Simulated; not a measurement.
Input file:

```yaml
crystal:
  periodic: [false, false, false]
  atoms:
    - {symbol: F, position_ang: [0.000000, 0.000000, 1.485424]}
    - {symbol: B, position_ang: [0.000000, 0.000000, 0.205103]}
    - {symbol: Si, position_ang: [0.000000, 0.000000, -1.690526]}
basis:
  gaussian: {orbitals: cc-pVDZ}
total_charge: 1
magnetization: {spin_polarized: false, initial_magnetization: 1}
hamiltonian: {xc: {name: PBE}}
correlation: {method: bccd, electrons: valence, diis_vectors: 1}
scf: {omitted_lower_state_checks: [cluster_reference]}
```

```sh
$ dft run in.yaml --threads 1 --pin off --events-out ev --progress --plain --max-ram 2393MiB
```

The program prints:

```
these checks for a lower state are left out or cut short: cluster_reference
445 factors; integrals over basis functions are off by at most 1.1e-3 eV
mean field evaluation 1: about -11240.7400 eV, gradient 7.9e1 eV
mean field evaluation 2: about -11240.7363 eV, gradient 7.9e1 eV
mean field evaluation 4: about -11249.5502 eV, gradient 3.0e1 eV
mean field evaluation 8: about -11252.7335 eV, gradient 1.4e0 eV
mean field evaluation 16: about -11252.7416 eV, gradient 6.5e-5 eV
mean field evaluation 32: about -11252.7305 eV, gradient 4.7e-1 eV
mean field -11252.74156404 eV, -413.5306250962 hartree, gradient 1.4e-6 eV, S^2 0.750000; 3 other end points of the search recorded, 0 dependent functions left out
7 core orbitals not correlated: weight in the atoms' cores, before any rotation towards them, 1.000 or more for the frozen orbitals, at most 0.000 for the correlated occupied ones
reference -11230.07615317 eV, -412.6976866098 hartree; 7, 6 occupied and 32, 33 virtual orbitals, 445 factors
second order -8.87161853 eV of doubles, -0.56227132 eV of singles
cycle   1  -9.03236762 eV  change    3.7e-1 eV  update   1.3e-1
cycle   2  -9.43730738 eV  change   -4.0e-1 eV  update   6.8e-2
cycle   3  -9.51704186 eV  change   -8.0e-2 eV  update   2.0e-2
cycle   4  -9.56630594 eV  change   -4.9e-2 eV  update   1.0e-2
cycle   5  -9.57131603 eV  change   -5.0e-3 eV  update   5.3e-3
cycle   6  -9.57659872 eV  change   -5.3e-3 eV  update   3.0e-3
cycle   7  -9.57574950 eV  change    8.5e-4 eV  update   1.9e-3
cycle   8  -9.57796973 eV  change   -2.2e-3 eV  update   1.2e-3
cycle   9  -9.57718187 eV  change    7.9e-4 eV  update   7.8e-4
cycle  10  -9.57830625 eV  change   -1.1e-3 eV  update   4.6e-4
cycle  11  -9.57802349 eV  change    2.8e-4 eV  update   3.1e-4
cycle  12  -9.57829921 eV  change   -2.8e-4 eV  update   2.1e-4
cycle  13  -9.57813720 eV  change    1.6e-4 eV  update   1.4e-4
cycle  14  -9.57833744 eV  change   -2.0e-4 eV  update   8.0e-5
cycle  15  -9.57827417 eV  change    6.3e-5 eV  update   5.5e-5
cycle  16  -9.57831460 eV  change   -4.0e-5 eV  update   3.6e-5
cycle  17  -9.57828557 eV  change    2.9e-5 eV  update   2.5e-5
cycle  18  -9.57832209 eV  change   -3.7e-5 eV  update   1.4e-5
cycle  19  -9.57830905 eV  change    1.3e-5 eV  update   9.8e-6
Total energy: -11239.65446221 eV, -413.0496829749 hartree
Checks for a lower state left out: cluster_reference
```

Ran on 1 thread of Arm Neoverse N1, shared host: 6 s wall, 0.19 GiB peak host memory.
